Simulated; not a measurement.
Debugging the interaction energy of a dimer with the counterpoise correction of CHF, SMILES [CH]F (the DFT code, driven from Python).

`dimer.py`
```python
"""Interaction energy of two CHF molecules, with the counterpoise correction."""

import logging
import sys

import dft as az

logging.basicConfig(stream=sys.stdout, format="%(levelname)s:%(name)s:%(message)s")
logger = logging.getLogger("run")
logger.setLevel(logging.INFO)

FIRST = [
    ("C", (-0.1281, -0.3592, -0.1064)),
    ("F", (0.9696, -0.0113, 0.5302)),
    ("H", (-0.8415, 0.3705, -0.4238)),
]
SECOND = [
    ("C", (0.9094, 0.8084, 3.9136)),
    ("F", (0.0328, 1.7788, 3.7678)),
    ("H", (1.2619, 0.2473, 3.0751)),
]

def energy(atoms, ghosts=()):
    molecule = az.Crystal.molecule()
    for symbol, xyz in atoms:
        molecule = molecule.atom(symbol, xyz)
    calc = (
        molecule.calculation()
        .basis(gaussian="def2-SVP")
        .correlation("MP2")
        .hubbard("C", "p", u_eff=4.0)
    )
    deck = calc.input()
    if ghosts:
        deck = deck.set(az.key.basis.gaussian.ghost_atoms, [{"symbol": s, "position_ang": list(xyz)} for s, xyz in ghosts])
    return az.Session.from_dict(deck).plan().execute().report["free_energy_ev"]

# monomers in their own basis and in the basis of the dimer
both = energy(FIRST + SECOND)
alone = energy(FIRST) + energy(SECOND)
ghosted = energy(FIRST, SECOND) + energy(SECOND, FIRST)
logger.info(f"dimer {both:.6f} eV")
logger.info(f"interaction, uncorrected   {96.485332 * (both - alone):8.3f} kJ/mol")
logger.info(f"interaction, counterpoise  {96.485332 * (both - ghosted):8.3f} kJ/mol")
logger.info(f"basis-set superposition    {96.485332 * (alone - ghosted):8.3f} kJ/mol")
```

Output of `python dimer.py`:
```text
Traceback (most recent call last):
  File "dimer.py", line 39, in <module>
    both = energy(FIRST + SECOND)
  File "dimer.py", line 36, in energy
    return az.Session.from_dict(deck).plan().execute().report["free_energy_ev"]
           ~~~~~~~~~~~~~~~~~~~~^^^^^^
dft.RefusalError: invalid value for `basis.gaussian`: such a run doesn't read hamiltonian.hubbard; remove what it names
```

Why does it end like this?

The fault: a Hubbard U isn't read in a Gaussian basis. The correction:

```diff
--- before
+++ after
@@ -30,3 +30,2 @@
         .correlation("MP2")
-        .hubbard("C", "p", u_eff=4.0)
     )
```

After the fix:

Running `python dimer.py` prints:
```text
INFO:run:dimer -7506.077419 eV
INFO:run:interaction, uncorrected     -1.794 kJ/mol
INFO:run:interaction, counterpoise     1.866 kJ/mol
INFO:run:basis-set superposition       3.660 kJ/mol
```

Notes:
- Total energies depend on the basis set; only differences at equal settings carry meaning.
- The dimer is a generated trial pose of unrelaxed monomers, not a minimum, so the figure is no binding energy, and the basis set is small.
- It ran for 2.1 s on 1 thread of Arm Neoverse V1 (shared host), peak memory 0.17 GiB.
